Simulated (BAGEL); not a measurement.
# One shape, several levels: doublet HNO−

Aim: a comparison of 6 runs (ROHF/6-31G*, UHF/6-31G*, ROHF/def2-TZVPPD, UHF/def2-TZVPPD, CASPT2(13,9)/def2-TZVPPD, NEVPT2(13,9)/def2-TZVPPD) of doublet HNO−. 

Program for the calculation: BAGEL 1.2.2.

### Step 1. The structure to begin with

HNO− has 3 atoms, charge -1, and is taken as a doublet. SMILES of the parent species: `N=O`. The coordinates come from a PBE0-D4/def2-TZVP relaxation. That shape belongs to the parent species and isn't relaxed for this state.

Bond lengths: N1–O2 1.190 Å, N1–H3 1.063 Å. Angles: O2–N1–H3 108.9°.

### Step 2. A single-point energy at ROHF/6-31G(d) (density fitting with cc-pvqz-jkfit, spherical functions) (run 1)

File job.json:

```json
{ "bagel": [

{
  "title": "molecule",
  "basis": "6-31gs.json",
  "df_basis": "cc-pvqz-jkfit",
  "angstrom": true,
  "geometry": [
    { "atom": "N", "xyz": [   -0.283700,    0.312790,   -0.117160 ] },
    { "atom": "O", "xyz": [    0.755300,    0.397200,    0.456500 ] },
    { "atom": "H", "xyz": [   -0.471600,   -0.709980,   -0.339350 ] }
  ]
},
{ "title": "rohf", "charge": -1, "nopen": 1 },
{ "title": "print", "file": "orbitals.molden", "orbitals": true }

]}
```

The basis set 6-31G* is read from a file made from the Basis Set Exchange's data (not shown).

Launch:

```
$ BAGEL_NUM_THREADS=1 BAGEL job.json > job.out
```

Output:

```text
* using 1 threads per process

  ===============================================================
  ===============================================================

  *** Geometry ***

  { "atom" : "N", "xyz" : [     -0.536115,      0.591087,     -0.221400 ] },
  { "atom" : "O", "xyz" : [      1.427310,      0.750599,      0.862660 ] },
  { "atom" : "H", "xyz" : [     -0.891195,     -1.341668,     -0.641279 ] },

  Number of auxiliary basis functions:      263

  Since a DF basis is specified, we compute 2- and 3-index integrals:
    o Being stored without compression. Storage requirement is 0.002 GB

  Number of basis functions:       30
  Number of electrons      :       16

    * METHOD: MOLECULE                             0.04

  *** Open-shell HF ***

  === Nuclear Repulsion ===
    30.6971917102

      * DIIS with orbital gradients will be used.

  === ROHF iteration (6-31gs.json) ===
      0       -129.57782521          0.07742178           0.01
      1       -129.69369139          0.04374467           0.01
      2       -129.71931930          0.02419126           0.01
      3       -129.73117293          0.00300819           0.01
      4       -129.73123431          0.00088707           0.01
      5       -129.73128001          0.00031565           0.01
      6       -129.73129247          0.00018509           0.01
      7       -129.73129801          0.00009172           0.01
      8       -129.73129871          0.00002402           0.01
      9       -129.73129658          0.00000986           0.01
     10       -129.73129638          0.00000452           0.01
     11       -129.73129634          0.00000159           0.01
     12       -129.73129621          0.00000039           0.01
     13       -129.73129621          0.00000009           0.01
     14       -129.73129621          0.00000002           0.01
     15       -129.73129621          0.00000001           0.01
    * SCF iteration converged.

    * S^2 (ROHF) is 0.7500

    * Permanent dipole moment:
           (    0.016262,     0.371490,     0.052497) a.u.

    * METHOD: ROHF                                 0.15

    * METHOD: PRINT                                0.00

  ===============================================================
```

It took 0.32 s on 1 thread of Arm Neoverse V1, shared host.

### Step 3. A single-point energy at UHF/6-31G(d) (density fitting with cc-pvqz-jkfit, spherical functions) (run 2)

File calc.json:

```json
{ "bagel": [

{
  "title": "molecule",
  "basis": "6-31gs.json",
  "df_basis": "cc-pvqz-jkfit",
  "angstrom": true,
  "geometry": [
    { "atom": "N", "xyz": [   -0.283700,    0.312790,   -0.117160 ] },
    { "atom": "O", "xyz": [    0.755300,    0.397200,    0.456500 ] },
    { "atom": "H", "xyz": [   -0.471600,   -0.709980,   -0.339350 ] }
  ]
},
{
  "title": "uhf",
  "charge": -1,
  "nopen": 1
},
{
  "title": "print",
  "file": "orbitals.molden",
  "orbitals": true
}

]}
```

The basis set 6-31G* is read from a file made from the Basis Set Exchange's data (not shown).

Launch:

```
$ BAGEL_NUM_THREADS=1 BAGEL calc.json > calc.out
```

Output:

```text
* using 1 threads per process

  ===============================================================
  ===============================================================

  *** Geometry ***

  { "atom" : "N", "xyz" : [     -0.536115,      0.591087,     -0.221400 ] },
  { "atom" : "O", "xyz" : [      1.427310,      0.750599,      0.862660 ] },
  { "atom" : "H", "xyz" : [     -0.891195,     -1.341668,     -0.641279 ] },

  Number of auxiliary basis functions:      263

  Since a DF basis is specified, we compute 2- and 3-index integrals:
    o Being stored without compression. Storage requirement is 0.002 GB

  Number of basis functions:       30
  Number of electrons      :       16

    * METHOD: MOLECULE                             0.04

  *** Open-shell HF ***

  === Nuclear Repulsion ===
    30.6971917102

      * DIIS with orbital gradients will be used.

  === UHF iteration (6-31gs.json) ===
      0       -129.57782521          0.07742178           0.01
      1       -129.69897325          0.04357899           0.01
      2       -129.72667227          0.02373456           0.01
      3       -129.73792627          0.00273993           0.01
      4       -129.73816895          0.00092595           0.01
      5       -129.73828519          0.00044345           0.01
      6       -129.73833603          0.00023110           0.01
      7       -129.73835325          0.00009195           0.01
      8       -129.73835715          0.00001833           0.01
      9       -129.73835739          0.00000744           0.01
     10       -129.73835757          0.00000222           0.01
     11       -129.73835763          0.00000093           0.01
     12       -129.73835766          0.00000054           0.01
     13       -129.73835768          0.00000044           0.01
     14       -129.73835770          0.00000025           0.01
     15       -129.73835771          0.00000015           0.01
     16       -129.73835771          0.00000009           0.01
     17       -129.73835772          0.00000003           0.01
     18       -129.73835772          0.00000001           0.01
     19       -129.73835772          0.00000001           0.01
    * SCF iteration converged.

    * S^2 (UHF) is 0.7640

    * Permanent dipole moment:
           (    0.004073,     0.367029,     0.045359) a.u.

    * METHOD: UHF                                  0.18

    * METHOD: PRINT                                0.00

  ===============================================================
```

It took 0.34 s on 1 thread of Arm Neoverse V1, shared host.

### Step 4. A single-point energy at ROHF/def2-TZVPPD (density fitting with cc-pvqz-jkfit) (run 3)

File hf.json:

```json
{ "bagel": [

{
  "title": "molecule",
  "basis": "def2-tzvppd.json",
  "df_basis": "cc-pvqz-jkfit",
  "angstrom": true,
  "geometry": [
    { "atom": "N", "xyz": [      -0.283700,       0.312790,      -0.117160 ] },
    { "atom": "O", "xyz": [       0.755300,       0.397200,       0.456500 ] },
    { "atom": "H", "xyz": [      -0.471600,      -0.709980,      -0.339350 ] }
  ]
},

{ "title": "rohf", "charge": -1, "nopen": 1 },

{ "title": "print", "file": "orbitals.molden", "orbitals": true }

]}
```

The basis set def2-TZVPPD is read from a file made from the Basis Set Exchange's data (not shown).

Launch:

```
$ BAGEL_NUM_THREADS=1 BAGEL hf.json > hf.out
```

Output:

```text
* using 1 threads per process

  ===============================================================
  ===============================================================

  *** Geometry ***

  { "atom" : "N", "xyz" : [     -0.536115,      0.591087,     -0.221400 ] },
  { "atom" : "O", "xyz" : [      1.427310,      0.750599,      0.862660 ] },
  { "atom" : "H", "xyz" : [     -0.891195,     -1.341668,     -0.641279 ] },

  Number of auxiliary basis functions:      263

  Since a DF basis is specified, we compute 2- and 3-index integrals:
    o Being stored without compression. Storage requirement is 0.019 GB

  Number of basis functions:       94
  Number of electrons      :       16

    * METHOD: MOLECULE                             0.08

  *** Open-shell HF ***

  === Nuclear Repulsion ===
    30.6971917102

      * DIIS with orbital gradients will be used.

  === ROHF iteration (def2-tzvppd.json) ===
      0       -129.48397198          0.06861096           0.03
      1       -129.60742616          0.06024260           0.03
      2       -129.70725599          0.04231838           0.03
      3       -129.81476752          0.00410904           0.03
      4       -129.81543492          0.00165779           0.03
      5       -129.81581266          0.00040017           0.03
      6       -129.81587710          0.00018069           0.03
      7       -129.81590345          0.00011180           0.03
      8       -129.81591144          0.00007463           0.03
      9       -129.81591611          0.00003827           0.03
     10       -129.81591317          0.00001551           0.03
     11       -129.81591188          0.00000643           0.03
     12       -129.81591039          0.00000401           0.03
     13       -129.81591092          0.00000126           0.03
     14       -129.81591050          0.00000069           0.03
     15       -129.81591045          0.00000019           0.03
     16       -129.81591043          0.00000008           0.03
     17       -129.81591043          0.00000005           0.03
     18       -129.81591043          0.00000001           0.03
     19       -129.81591042          0.00000001           0.03
    * SCF iteration converged.

    * S^2 (ROHF) is 0.7500

    * Permanent dipole moment:
           (   -0.014418,     0.420556,     0.041619) a.u.

    * METHOD: ROHF                                 0.74

    * METHOD: PRINT                                0.02

  ===============================================================
```

Run time: 0.97 s. Hardware: 1 thread of Arm Neoverse V1, shared host.

Runs 4 to 5 aren't shown in full; the table further down has their settings and results.

### Step 5. A single-point energy at NEVPT2(13,9)/def2-TZVPPD (density fitting with cc-pvqz-jkfit) (run 6)

File input.json:

```json
{ "bagel" : [

{
  "title" : "molecule",
  "basis" : "def2-tzvppd.json",
  "df_basis" : "cc-pvqz-jkfit",
  "angstrom" : true,
  "geometry" : [
    { "atom" : "N", "xyz" : [   -0.283700,    0.312790,   -0.117160 ] },
    { "atom" : "O", "xyz" : [    0.755300,    0.397200,    0.456500 ] },
    { "atom" : "H", "xyz" : [   -0.471600,   -0.709980,   -0.339350 ] }
  ]
},
{ "title" : "hf" },
{ "title" : "casscf", "nstate" : 1, "nact" : 9, "nclosed" : 2, "charge" : -1, "nspin" : 1, "maxiter" : 200, "natocc" : true },
{
  "title" : "nevpt2",
  "nstate" : 1,
  "nact" : 9,
  "nclosed" : 2,
  "charge" : -1,
  "nspin" : 1,
  "maxiter" : 200,
  "natocc" : true,
  "ncore" : 2
},
{ "title" : "print", "file" : "orbitals.molden", "orbitals" : true }

]}
```

The basis set def2-TZVPPD is read from a file made from the Basis Set Exchange's data (not shown).

Launch:

```
$ BAGEL_NUM_THREADS=1 BAGEL input.json > input.out
```

Output:

```text
* using 1 threads per process

  ===============================================================
  ===============================================================

  *** Geometry ***

  { "atom" : "N", "xyz" : [     -0.536115,      0.591087,     -0.221400 ] },
  { "atom" : "O", "xyz" : [      1.427310,      0.750599,      0.862660 ] },
  { "atom" : "H", "xyz" : [     -0.891195,     -1.341668,     -0.641279 ] },

  Number of auxiliary basis functions:      263

  Since a DF basis is specified, we compute 2- and 3-index integrals:
    o Being stored without compression. Storage requirement is 0.019 GB

  Number of basis functions:       94
  Number of electrons      :       16

    * METHOD: MOLECULE                             0.07

  *** RHF ***

[... 11 lines left out ...]
    * SCF iteration converged.
[... 1 line left out ...]
    * Permanent dipole moment:
[... 22 lines left out ...]
    * Second-order optimization converged. *
[... 11 lines left out ...]
     * ci vector, state   0, <S^2> = 0.7500
       222222a..    -0.9802393166
       22222.a2.    -0.0949316337
       222ab22.a    -0.0639791420
       2222.2a.2    -0.0567529664
       222aa22.b    -0.0536844035
       22ba222a.     0.0502694877

    * METHOD: CASSCF                              11.03

    * freezing 2 orbitals

  === DF-NEVPT2 calculation ===

    * 3-index integral transformation done
    * assembly done

      NEVPT2 correlation energy:   -0.3402158025      0.14

          (+0)      0.0000000000
          (+0)'     0.0000000000
          (+1)      0.0000000000
          (+1)'     0.0000000000
          (+2)      0.0000000000
          (-1)      0.0000000000
          (-1)'    -0.1192442675
          (-2)     -0.2209715350

      NEVPT2 total energy:       -130.2283773670

    * METHOD: NEVPT2                              20.46

    * METHOD: PRINT                                0.02

  ===============================================================
```

Wall time 32 s (1 thread of Arm Neoverse V1, shared host); peak memory 1.2 GiB.

### Step 6. The series

| run | level | iteration cap | active rule | energy (Eh) | ⟨S²⟩ | wall time |
| --- | --- | --- | --- | --- | --- | --- |
| 1 | ROHF/6-31G* (density fitting with cc-pvqz-jkfit, spherical functions) | – | – | -129.731296 | 0.750 | 0.32 s |
| 2 | UHF/6-31G* (density fitting with cc-pvqz-jkfit, spherical functions) | – | – | -129.738358 | 0.764 | 0.34 s |
| 3 | ROHF/def2-TZVPPD (density fitting with cc-pvqz-jkfit) | – | – | -129.815910 | 0.750 | 0.97 s |
| 4 | UHF/def2-TZVPPD (density fitting with cc-pvqz-jkfit) | – | – | -129.824395 | 0.776 | 1.1 s |
| 5 | CASPT2(13,9)/def2-TZVPPD (density fitting with cc-pvqz-jkfit) | 200 | valence | -130.269137 | – | 18 s |
| 6 | NEVPT2(13,9)/def2-TZVPPD (density fitting with cc-pvqz-jkfit) | 200 | valence | -130.228377 | – | 32 s |

### Step 7. Summary of results

| quantity | value |
| --- | --- |
| run 6: total energy | -130.22838 Eh |

Below the UHF energy at the same shape and in the same basis (def2-TZVPPD): CASPT2(13,9) -444.7 mEh; NEVPT2(13,9) -404.0 mEh. All runs together took 53 s, the longest 32 s.
